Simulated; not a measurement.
A nudged elastic band was laid between two geometries of CH6B2 (9 atoms, charge 0, multiplicity 1).

Theory: RKS B3LYP-D4/def2-SVP.

```
movable images  : 7
climbing image  : yes
spring          : 5.0 eV/Å²
optimiser       : quadratic models (default)
start path      : through a guess of the saddle point
force threshold : 0.05 eV/Å
iteration limit : 60
end points      : relaxed
```

First end point:

```xyz
9
Properties=species:S:1:pos:R:3
B -0.705 0.807 -1.220
B 0.286 0.447 0.054
C 0.344 -0.886 0.887
H -0.403 0.563 -2.367
H -1.769 1.366 -1.064
H 1.084 1.313 0.370
H -0.437 -1.631 0.676
H 1.327 -1.352 0.676
H 0.360 -0.673 1.971
```

Last end point:

```xyz
9
Properties=species:S:1:pos:R:3
B -0.702 0.805 -1.222
B 0.280 0.448 0.059
C 0.342 -0.885 0.891
H -1.768 1.363 -1.078
H -0.388 0.562 -2.367
H 1.071 1.319 0.379
H -0.442 -1.629 0.685
H 1.322 -1.351 0.660
H 0.375 -0.679 1.975
```

**Question.** What changes between the two ends?

**Answer.** No bond is made or broken. The dihedral H5–B1–B2–C3 goes from 93 to -89°. The two ends are copies of one structure, up to a mirror image or an exchange of like atoms.

**Question.** What energy profile does the band end with?

**Answer.** The forces met the threshold. The highest image is number 4 of 0 to 8, 0.54 eV above the ends, which have the same energy within 2 meV. A vibrational analysis at the climbing image gives one clearly imaginary mode, 436i cm⁻¹: a first-order saddle point.

```
image  path coordinate (Å)  energy (eV)  dihedral H5–B1–B2–C3 (°)
    0                 0.00         0.00                        93
    1                 0.55         0.05                       113
    2                 1.09         0.22                       136
    3                 1.64         0.44                       161
    4                 2.19         0.54                      -174
    5                 2.84         0.39                      -145
    6                 3.49         0.12                      -117
    7                 4.14         0.01                       -92
    8                 4.79         0.00                       -89
```

**Question.** What is the geometry of the highest image?

**Answer.** 
```xyz
9
Properties=species:S:1:pos:R:3:forces:R:3
B -0.619 0.786 -1.293 0.00 0.01 0.00
B 0.314 0.515 0.163 0.01 -0.01 0.00
C 0.262 -0.832 0.946 0.01 0.01 0.01
H -1.422 -0.031 -1.690 -0.01 -0.01 0.00
H -0.512 1.786 -1.963 0.00 0.01 -0.01
H 1.093 1.360 0.554 0.00 0.01 0.00
H -0.652 -1.431 0.813 0.00 0.00 0.00
H 1.075 -1.413 0.445 -0.01 0.00 0.00
H 0.550 -0.786 2.008 0.00 0.00 0.00
```

**Question.** What are the harmonic wavenumbers there?

**Answer.** 436i, 140, 285, 454, 678, 720, 748, 924, 998, 1034, 1159, 1224, 1300, 1385, 1447, 2545, 2559, 2627, 2938, 3063, 3124 cm⁻¹.

The band took 13 iterations and of the order of 2.4 core-minutes.

Time of the run: 2.4 min on 1 thread of Arm Neoverse V2, on a shared host, peak memory 0.12 GiB.
